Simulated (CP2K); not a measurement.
**C3H3NS (SMILES c1cscn1) at GFN2-xTB**

What is the energy change on altering one bond length of C3H3NS at GFN2-xTB? 

The calculation is run with CP2K 2026.2.

7 further runs of the same task are left out: 6 that didn't finish, 1 set aside as unsound or not needed.

**1. The molecule**

C3H3NS: 8 atoms, total charge 0, spin state singlet. As SMILES, `c1cscn1`. The shape is that of a PBE0-D4/def2-TZVP optimisation.

Bond lengths: C1–C2 1.361 Å, C2–S3 1.704 Å, S3–C4 1.716 Å, C1–N5 1.363 Å, C4–N5 1.296 Å, C1–H6 1.082 Å, C2–H7 1.079 Å, C4–H8 1.082 Å. Some angles: C1–C2–S3 109.5°, C2–C1–N5 115.8°, C2–S3–C4 89.4°, S3–C4–N5 115.0°, C1–N5–C4 110.4°, C1–C2–H7 128.7°, S3–C2–H7 121.8°, C2–C1–H6 124.8°, N5–C1–H6 119.4°, S3–C4–H8 121.0°.

**2. The energy at GFN2-xTB**

molecule.xyz reads:

```xyz
8

C     -0.315900     0.794600     0.466600
C      0.996500     0.480400     0.288700
S      1.117900    -0.982000    -0.578300
C     -0.594400    -1.067400    -0.640100
N     -1.212700    -0.085900    -0.061700
H     -0.675700     1.673200     0.985500
H      1.870300     1.021500     0.615600
H     -1.093800    -1.891400    -1.132100
```

qs.inp reads:

```
&GLOBAL
    PROJECT_NAME qs
    RUN_TYPE ENERGY
    PRINT_LEVEL MEDIUM
&END

&FORCE_EVAL
    METHOD QUICKSTEP
    &DFT
        CHARGE 0
        MULTIPLICITY 1
        &QS
            METHOD XTB
            EPS_DEFAULT 1.0E-10
            &XTB
                GFN_TYPE TBLITE
                &TBLITE
                    METHOD GFN2
                &END
                CHECK_ATOMIC_CHARGES F
            &END
        &END
        &POISSON
            PERIODIC NONE
            POISSON_SOLVER ANALYTIC
        &END
        &SCF
            SCF_GUESS ATOMIC
            EPS_SCF 1.0E-07
            MAX_SCF 150
            ADDED_MOS 2
            &DIAGONALIZATION
                ALGORITHM STANDARD
            &END
            &MIXING
                METHOD DIRECT_P_MIXING
                ALPHA 0.4
            &END
            &SMEAR ON
                METHOD FERMI_DIRAC
                ELECTRONIC_TEMPERATURE [K] 300
            &END
        &END
        &PRINT
            &MOMENTS
                PERIODIC F
                REFERENCE COM
                MAX_MOMENT 1
            &END
            &MO ON
                ENERGIES T
                OCCUPATION_NUMBERS T
                NDIGITS 6
                &EACH
                    QS_SCF 0
                &END
                ADD_LAST NUMERIC
            &END
            &HIRSHFELD OFF
            &END
        &END
    &END
    &SUBSYS
        &CELL
            ABC [angstrom] 15.1 15.6 14.1
            PERIODIC NONE
        &END
        &TOPOLOGY
            COORD_FILE_NAME molecule.xyz
            COORD_FILE_FORMAT XYZ
            &CENTER_COORDINATES
            &END
        &END
    &END
&END
```

On the command line:

```bash
$ OMP_NUM_THREADS=1 cp2k.psmp qs.inp > qs.out
```

The program printed:

```text
CP2K| version string:                                       CP2K version 2026.2
[...]
 GLOBAL| Method name                                                        CP2K
[...]
 GLOBAL| Run type                                                         ENERGY
[...]
                             - Atoms:                                          8
[...]
                             - Spherical basis functions:                     28
[...]
 Number of electrons:                                                         26
[...]
  *** SCF run converged in    18 steps ***
[...]
  Fermi energy:                                                -0.29781187239116
[...]
 TB_DIPOLE| Moment [Debye]          0.83904141      -0.04989885      -0.02410367
 TB_DIPOLE| Derivative [a.u.]       0.00000000       0.00000000       0.00000000
[...]
 ENERGY| Total FORCE_EVAL ( QS ) energy [hartree]            -14.097701423146777
[...]
```

It took 0.28 s on 1 thread of Arm Neoverse V1, shared host.

**3. The distorted shape, same level**

molecule.xyz reads:

```xyz
8

C     -0.136016     0.355340     0.207174
C      1.176384     0.041140     0.029274
S      1.297784    -1.421260    -0.837726
C     -0.414516    -1.506660    -0.899526
N     -1.032816    -0.525160    -0.321126
H     -0.675700     1.673200     0.985500
H      2.050184     0.582240     0.356174
H     -0.913916    -2.330660    -1.391526
```

molecule.inp reads:

```
&GLOBAL
  PROJECT_NAME molecule
  RUN_TYPE ENERGY
  PRINT_LEVEL MEDIUM
&END
&FORCE_EVAL
  METHOD QUICKSTEP
  &DFT
    CHARGE 0
    MULTIPLICITY 1
    &QS
      METHOD XTB
      EPS_DEFAULT 1.0E-10
      &XTB
        GFN_TYPE TBLITE
        &TBLITE
          METHOD GFN2
        &END
        CHECK_ATOMIC_CHARGES F
      &END
    &END
    &POISSON
      PERIODIC NONE
      POISSON_SOLVER ANALYTIC
    &END
    ! SCF settings
    &SCF
      SCF_GUESS ATOMIC
      EPS_SCF 1.0E-07
      MAX_SCF 150
      ADDED_MOS 2
      &DIAGONALIZATION
        ALGORITHM STANDARD
      &END
      &MIXING
        METHOD DIRECT_P_MIXING
        ALPHA 0.4
      &END
      &SMEAR ON
        METHOD FERMI_DIRAC
        ELECTRONIC_TEMPERATURE [K] 300
      &END
    &END
    ! extra output
    &PRINT
      &MOMENTS
        PERIODIC F
        REFERENCE COM
        MAX_MOMENT 1
      &END
      &MO ON
        ENERGIES T
        OCCUPATION_NUMBERS T
        NDIGITS 6
        &EACH
          QS_SCF 0
        &END
        ADD_LAST NUMERIC
      &END
      &HIRSHFELD OFF
      &END
    &END
  &END
  &SUBSYS
    &CELL
      ABC [angstrom] 15.1 16 14.4
      PERIODIC NONE
    &END
    &TOPOLOGY
      COORD_FILE_NAME molecule.xyz
      COORD_FILE_FORMAT XYZ
      &CENTER_COORDINATES
      &END
    &END
  &END
&END
```

On the command line:

```bash
$ OMP_NUM_THREADS=1 cp2k.psmp -i molecule.inp > molecule.out 2>&1
```

The program printed:

```text
CP2K| version string:                                       CP2K version 2026.2
[...]
 GLOBAL| Method name                                                        CP2K
[...]
 GLOBAL| Run type                                                         ENERGY
[...]
                             - Atoms:                                          8
[...]
                             - Spherical basis functions:                     28
[...]
 Number of electrons:                                                         26
[...]
  *** SCF run converged in    17 steps ***
[...]
  Fermi energy:                                                -0.30146267508279
[...]
 TB_DIPOLE| Moment [Debye]          1.02773541      -0.55980715      -0.32540456
 TB_DIPOLE| Derivative [a.u.]       0.00000000       0.00000000       0.00000000
[...]
 ENERGY| Total FORCE_EVAL ( QS ) energy [hartree]            -14.025043018706491
[...]
```

Wall time 0.28 s (1 thread of Arm Neoverse V1, shared host).

**4. Outcome**

Level: GFN2-xTB.

| quantity | value |
| --- | --- |
| first shape: total energy | -14.09770 Eh |
| first shape: dipole moment (from atomic charges alone) | 0.84 D |
| first shape: HOMO energy | -10.87 eV |
| first shape: LUMO energy | -7.21 eV |
| first shape: HOMO–LUMO gap | 3.67 eV |
| distorted shape: total energy | -14.02504 Eh |
| distorted shape: dipole moment (from atomic charges alone) | 1.21 D |
| distorted shape: HOMO energy | -10.95 eV |
| distorted shape: LUMO energy | -7.31 eV |
| distorted shape: HOMO–LUMO gap | 3.64 eV |
| energy change with the C1–H6 bond stretched from 1.082 to 1.623 Å | 1.977 eV |

One bond (distorted shape) is far stretched, which a spin-restricted single reference describes badly. With the C1–H6 bond stretched from 1.082 to 1.623 Å the energy rises by 1.98 eV (191 kJ/mol). The first shape isn't relaxed at this level, so the change isn't measured from a minimum. A restricted reference can't describe the breaking bond well at this length. The dipole (first shape) comes from point charges on the atoms alone, without atomic dipoles, so it is partial. The dipole (distorted shape) comes from point charges on the atoms alone, without atomic dipoles, so it is partial.
